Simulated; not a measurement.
A structure relaxed at PBE0-D4/def2-TZVP, charge 0, multiplicity 1:

```json
{"atom": "N1", "x (Å)": "0.500", "y (Å)": "-1.252", "z (Å)": "-0.073"}
{"atom": "C2", "x (Å)": "0.180", "y (Å)": "0.133", "z (Å)": "-0.242"}
{"atom": "S3", "x (Å)": "1.207", "y (Å)": "1.208", "z (Å)": "0.808"}
{"atom": "C4", "x (Å)": "-1.258", "y (Å)": "0.532", "z (Å)": "0.043"}
{"atom": "O5", "x (Å)": "-2.090", "y (Å)": "-0.245", "z (Å)": "0.416"}
{"atom": "H6", "x (Å)": "0.375", "y (Å)": "-1.513", "z (Å)": "0.899"}
{"atom": "H7", "x (Å)": "-0.145", "y (Å)": "-1.820", "z (Å)": "-0.613"}
{"atom": "H8", "x (Å)": "0.368", "y (Å)": "0.433", "z (Å)": "-1.282"}
{"atom": "H9", "x (Å)": "2.358", "y (Å)": "0.924", "z (Å)": "0.181"}
{"atom": "H10", "x (Å)": "-1.496", "y (Å)": "1.601", "z (Å)": "-0.137"}
```

Problem. Give its formula and SMILES.

Solution. C2H5NOS, `NC(S)C=O`.

Problem. Summarise the bond lengths by kind.

Solution. 1 × C–N 1.432 Å; 2 × H–N 1.014 to 1.015 Å; 1 × C–S 1.820 Å; 1 × C–C 1.520 Å; 2 × C–H 1.098 to 1.110 Å; 1 × H–S 1.342 Å; 1 × C–O 1.198 Å.

Computed with an electronic-structure code.

Wall time of a run on this molecule (10 atoms): PBE0-D4/def2-TZVP relaxation, 41 s. It ran on 4 threads of AMD EPYC 7B13. The host was shared, and the program was a development build.
